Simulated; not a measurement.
Input (CCSD(T)/cc-pwCVTZ):
A basis named .json is the Basis Set Exchange file of that set.

Input:
```yaml
crystal:
  periodic: [false, false, false]
  atoms:
    - {symbol: C, position_ang: [-0.00108478, 0.01125913, 0.11444147]}
    - {symbol: C, position_ang: [-0.01259876, 0.13076463, 1.32913478]}
    - {symbol: C, position_ang: [0.01178222, -0.12228971, -1.24299295]}
    - {symbol: H, position_ang: [-0.02261568, 0.23473201, 2.38589352]}
    - {symbol: H, position_ang: [0.94544728, -0.15717806, -1.78780376]}
    - {symbol: H, position_ang: [-0.91142373, -0.19595820, -1.80158956]}
basis:
  gaussian:
    orbitals: cc-pwCVTZ.json
magnetization: {spin_polarized: true, initial_magnetization: 1}
correlation: {method: ccsd_t, electrons: outside_noble_gas}
```

Output:

```
Functional definition: HF
integrals: 0.85 GiB planned
998 factors; integrals over basis functions are off by at most 1.2e-3 eV
mean field: 0.48 GiB planned
mean field evaluation 1: about -3135.1181 eV, gradient 1.7e1 eV
mean field evaluation 2: about -3135.1218 eV, gradient 1.7e1 eV
mean field evaluation 4: about -3137.1363 eV, gradient 2.9e0 eV
mean field evaluation 8: about -3137.2992 eV, gradient 4.4e-1 eV
mean field evaluation 16: about -3137.3234 eV, gradient 1.5e-6 eV
mean field evaluation 32: about -3126.3915 eV, gradient 9.3e0 eV
mean field evaluation 64: about -3133.9163 eV, gradient 5.1e-3 eV
mean field -3137.32336670 eV, -115.2945071720 hartree, gradient 1.5e-6 eV, S^2 0.958668; 1 other end points of the search recorded, 0 dependent functions left out
determinant -3137.32336670 eV, -115.2945071720 hartree, with singles and doubles -3150.21176664 eV, -115.7681471338 hartree
determinant -3133.91632977 eV, -115.1693008744 hartree, with singles and doubles -3146.76310358 eV, -115.6414111040 hartree
3 core orbitals not correlated
reference -3137.32336670 eV, -115.2945071720 hartree; 8, 7 occupied and 160, 161 virtual orbitals, 998 factors
second order -11.78689724 eV of doubles, -0.00000000 eV of singles
coupled cluster: 1.75 GiB planned
cycle   1  -12.67853605 eV  change    -1.1e0 eV  update   2.4e-2
cycle   2  -12.72400908 eV  change   -4.5e-2 eV  update   5.8e-3
cycle   3  -12.71999346 eV  change    4.0e-3 eV  update   2.7e-3
cycle   4  -12.72412654 eV  change   -4.1e-3 eV  update   1.2e-3
cycle   5  -12.72544015 eV  change   -1.3e-3 eV  update   5.8e-4
cycle   6  -12.72618965 eV  change   -7.5e-4 eV  update   2.0e-4
cycle   7  -12.72642924 eV  change   -2.4e-4 eV  update   7.3e-5
cycle   8  -12.72647337 eV  change   -4.4e-5 eV  update   3.3e-5
cycle   9  -12.72647017 eV  change    3.2e-6 eV  update   1.6e-5
coupled cluster: 1.75 GiB planned
perturbative correction -0.62728162 eV, -0.0230521744 hartree
Total energy: -3150.67711849 eV, -115.7852484989 hartree
```

It need not be the lowest isomer of its formula.

The determinant is spin-contaminated: <S^2> is 0.96 against 0.75 for a pure state.
